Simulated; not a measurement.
Job for the program: R-SVWN5/def2-TZVPPD on CH2O2 (SMILES O=CO). Files ending in .json are basis or fitting sets from the Basis Set Exchange.

Input:
```yaml
crystal:
  periodic: [false, false, false]
  atoms:
    - {symbol: O, position_ang: [-0.90497434, 0.69444666, 2.43326246]}
    - {symbol: C, position_ang: [-0.25132224, -0.04032354, 3.13803508]}
    - {symbol: O, position_ang: [0.78768454, -0.76478104, 2.75242524]}
    - {symbol: H, position_ang: [-0.45821503, -0.18843786, 4.20525558]}
    - {symbol: H, position_ang: [0.94295542, -0.60523084, 1.78443835]}
basis:
  gaussian:
    orbitals: def2-TZVPPD.json
hamiltonian:
  xc: {name: SVWN5}
scf: {lower_state_search: off}
```

The head of its log:

```
WARN dft: RAYON_NUM_THREADS=1 ignored (pool sized by the plan → 1); use --threads N
Functional definition: SVWN5
these checks for a lower state are left out or cut short: stability, starts, cluster_reference, orbital_swaps, neighbouring_geometries, increment
integrals: 0.04 GiB planned
660 factors; their error is unknown
mean field: 0.42 GiB planned
mean field evaluation 1: about -5121.1826 eV, gradient 6.1e1 eV
mean field evaluation 2: about -5097.7420 eV, gradient 1.3e2 eV
```

Task: Give the final energy of this run.

Result: -188.4287 hartree.
